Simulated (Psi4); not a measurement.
# CH3ClSi (SMILES C[Si]Cl) at MN15/def2-SV(P) (sweep point 1)

What is the vertical singlet–triplet gap of CH3ClSi at MN15/def2-SV(P) (sweep point 1)? 

The calculation is run with Psi4 1.11.

## Step 1: The structure to begin with

CH3ClSi: 6 atoms, total charge 0, spin state singlet. SMILES: `C[Si]Cl`. The shape is that of a PBE0-D4/def2-TZVP optimisation.

Bond lengths: C1–Si2 1.887 Å, Si2–Cl3 2.093 Å, C1–H4 1.096 Å, C1–H5 1.093 Å, C1–H6 1.096 Å. Angles: C1–Si2–Cl3 98.3°, Si2–C1–H4 110.2°, Si2–C1–H5 111.6°, Si2–C1–H6 110.2°, H4–C1–H5 109.0°, H4–C1–H6 106.7°, H5–C1–H6 109.0°.

## Step 2: The energy at MN15/def2-SV(P) (sweep point 1)

Contents of input.dat:

```
memory 1600 MB

molecule {
  0 1
  C     -0.420900     0.376200    -0.177100
  Si     0.228200    -0.642100     1.273100
  Cl     1.857700    -1.533900     0.308500
  H      0.353800     1.065800    -0.531400
  H     -1.308700     0.949900     0.100100
  H     -0.668100    -0.280000    -1.019400
  symmetry c1
}

set reference rks
set puream true
set scf_type pk
set dft_radial_points 99
set dft_spherical_points 590

E, wfn = energy('mn15/def2-SV(P)', return_wfn=True)
```

Started as:

```sh
$ psi4 -n 1 input.dat output.dat
```

output.dat:

```text
[...]
  Running in c1 symmetry.
[...]
  Nuclear repulsion =  128.153233316674090
[...]
  Multiplicity = 1
[...]
  Nalpha       = 20
  Nbeta        = 20
[...]
    Number of basis functions: 56
[...]
   @RKS iter   1:  -788.81486818677809   -2.60056e-01   1.08456e-02 DIIS/ADIIS
[...]
   @RKS iter   8:  -789.00692447285849   -1.73587e-08   5.63214e-07 DIIS
[...]
    Orbital Energies [Eh]
    ---------------------
    Doubly Occupied:
       1A   -100.310121     2A    -65.283340     3A    -10.030128
       4A     -9.159215     5A     -7.181771     6A     -7.177170
       7A     -7.173403     8A     -5.193411     9A     -3.722010
      10A     -3.716367    11A     -3.708641    12A     -0.845595
      13A     -0.741312    14A     -0.509352    15A     -0.460419
      16A     -0.456595    17A     -0.397385    18A     -0.370678
      19A     -0.359417    20A     -0.261421
[...]
  @RKS Final Energy:  -789.00692447285849
   => Energetics <=
    Nuclear Repulsion Energy =            128.1532333166740898
    One-Electron Energy =               -1344.5313106047121892
    Two-Electron Energy =                 458.9215724187599221
    DFT Exchange-Correlation Energy =     -31.5504196035803268
    Empirical Dispersion Energy =           0.0000000000000000
    VV10 Nonlocal Energy =                  0.0000000000000000
    Total Energy =                       -789.0069244728584863
[...]
 Multipole Moments:
 ------------------------------------------------------------------------------------
     Multipole            Electronic (a.u.)      Nuclear  (a.u.)        Total (a.u.)
 ------------------------------------------------------------------------------------
 L = 1.  Multiply by 2.5417464519 to convert [e a0] to [Debye]
 Dipole X            :          4.3508149           -4.8083688           -0.4575540
 Dipole Y            :         -4.2033065            4.6253043            0.4219978
 Dipole Z            :          2.4648035           -2.6683698           -0.2035663
 Magnitude           :                                                    0.6548870
[...]
```

It took 8.4 s on 1 thread of Intel Xeon 6975P-C (Granite Rapids), shared host; peak memory 0.79 GiB.

## Step 3: The triplet, same level

Contents of job.in:

```
memory 1.6 GB

molecule system {
  0 3
  C     -0.420900     0.376200    -0.177100
  Si     0.228200    -0.642100     1.273100
  Cl     1.857700    -1.533900     0.308500
  H      0.353800     1.065800    -0.531400
  H     -1.308700     0.949900     0.100100
  H     -0.668100    -0.280000    -1.019400
  symmetry c1
}

set basis def2-SV(P)
set reference uks
set puream true
set scf_type pk
set dft_radial_points 99
set dft_spherical_points 590
set maxiter 150

e, wfn = energy("mn15", return_wfn=True)
print_variables()
```

Started as:

```sh
$ psi4 job.in job.out -n 1
```

job.out:

```text
[...]
  Running in c1 symmetry.
[...]
  Nuclear repulsion =  128.153233316674090
[...]
  Multiplicity = 3
[...]
  Nalpha       = 21
  Nbeta        = 19
[...]
    Number of basis functions: 56
[...]
   @UKS iter   1:  -788.75124088979703   -1.96429e-01   1.05755e-02 DIIS/ADIIS
[...]
   @UKS iter   9:  -788.94153373120048   -6.93548e-08   9.35069e-07 DIIS
[...]
   @S^2 Observed:                2.002651618E+00
[...]
    Orbital Energies [Eh]
    ---------------------
    Alpha Occupied:
       1A   -100.306949     2A    -65.283339     3A    -10.052577
       4A     -9.155283     5A     -7.179760     6A     -7.170837
       7A     -7.170084     8A     -5.193926     9A     -3.719894
      10A     -3.717375    11A     -3.716023    12A     -0.841813
      13A     -0.749272    14A     -0.520080    15A     -0.469228
      16A     -0.462732    17A     -0.404171    18A     -0.369074
      19A     -0.362976    20A     -0.296918    21A     -0.189725
    Alpha Virtual:
      22A      0.023807    23A      0.086162    24A      0.140083
      25A      0.159955    26A      0.163910    27A      0.195545
[...]
  @UKS Final Energy:  -788.94153373120048
   => Energetics <=
    Nuclear Repulsion Energy =            128.1532333166740898
    One-Electron Energy =               -1344.4741992166466389
    Two-Electron Energy =                 458.9257379330240383
    DFT Exchange-Correlation Energy =     -31.5463057642518550
    Empirical Dispersion Energy =           0.0000000000000000
    VV10 Nonlocal Energy =                  0.0000000000000000
    Total Energy =                       -788.9415337312004795
[...]
 Multipole Moments:
 ------------------------------------------------------------------------------------
     Multipole            Electronic (a.u.)      Nuclear  (a.u.)        Total (a.u.)
 ------------------------------------------------------------------------------------
 L = 1.  Multiply by 2.5417464519 to convert [e a0] to [Debye]
 Dipole X            :          4.1724360           -4.8083688           -0.6359328
 Dipole Y            :         -4.1803480            4.6253043            0.4449563
 Dipole Z            :          2.7772393           -2.6683698            0.1088695
 Magnitude           :                                                    0.7837405
[...]
```

Run time: 13 s. Hardware: 1 thread of Intel Xeon 6975P-C (Granite Rapids), shared host; peak memory 0.79 GiB.

## Step 4: Summary of results

Level: MN15/def2-SV(P) (sweep point 1).

| quantity | value |
| --- | --- |
| singlet: total energy | -789.00692 Eh |
| singlet: dipole moment | 1.66 D |
| singlet: HOMO energy | -7.11 eV |
| singlet: LUMO energy | -1.95 eV |
| singlet: HOMO–LUMO gap | 5.16 eV |
| triplet: total energy | -788.94153 Eh |
| triplet: dipole moment | 1.99 D |
| triplet: HOMO energy (highest over α and β) | -5.16 eV |
| triplet: LUMO energy (lowest over α and β) | -3.45 eV |
| triplet: ⟨S²⟩ | 2.003 |
| vertical energy of the triplet above the singlet | 1.779 eV |

What this shows: At this shape the triplet lies 1.78 eV (41 kcal/mol) above the singlet.
